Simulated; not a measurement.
An elementary step

Start structure (CH$_{2}$F$_{3}$, doublet), relaxed at PBE0-D4/def2-TZVP:

```
6
angstrom
F 0.4945 0.7471 -0.5415
C 0.4526 0.5461 0.7782
F -1.5003 -1.0809 -1.1813
F 1.6669 0.4670 1.2751
H -0.8889 -0.4260 -1.4069
H -0.2247 -0.2533 1.0766
```

The step: CHF₂ ([F][CH][F]) + HF → CF + HF + HF; bonds formed: F1–H5, F3–H6; bonds broken: F1–C2, C2–H6, F3–H5. Program: an electronic-structure code. Basis: def2-TZVPP and def2-QZVPP. Cores are frozen in the correlated methods; orbitals are unrestricted. Extrapolation: Hartree–Fock as exp(−7.88 √X), correlation as X^−2.97. Energies below are by CCSD(T) at an estimated basis limit (MP2 extrapolated from triple and quadruple zeta, plus CCSD(T) − MP2 in triple zeta).

What are the electronic barrier and the energy of the step, from the start structure to the end structure? (To be estimated.)

The calculation gives: Barrier 255.1 kJ/mol; step energy 193.8 kJ/mol (uphill); reverse barrier, their difference, 61.3 kJ/mol. Barrier and step energy count from the start structure, the reverse barrier from the end structure.

The saddle point: One imaginary mode of 996i cm⁻¹.
```
 pair  start (Å)  saddle (Å)  end (Å)
F1–H5       2.01        1.04     0.94
F3–H6       2.72        1.14     0.96
F1–C2       1.34        1.85     2.53
C2–H6       1.09        1.38     1.83
F3–H5       0.92        1.31     1.72
```

Zero-point energy (harmonic, PBE0-D4): ZPE is 80.4 kJ/mol at the start and 66.6 kJ/mol at the saddle, so the barrier goes from 255.1 to 241.4 kJ/mol.

No T1 diagnostic of these runs exceeds 0.018. ⟨S²⟩ of the unrestricted Hartree–Fock references: 0.76 (a pure state has 0.75).

Labels in which every atom is bracketed show which atoms are joined, not bond orders.

For scale, one of the runs: CCSD(T)/def2-TZVPP, 152 basis functions, launched by `dft run in.yaml --threads 4 --pin off --events-out ev --progress --plain --max-ram 9574MiB`. Time: 100 s of wall clock on 4 CPU threads of an Arm Neoverse V1; the host was shared. Peak host memory: 3 GiB.
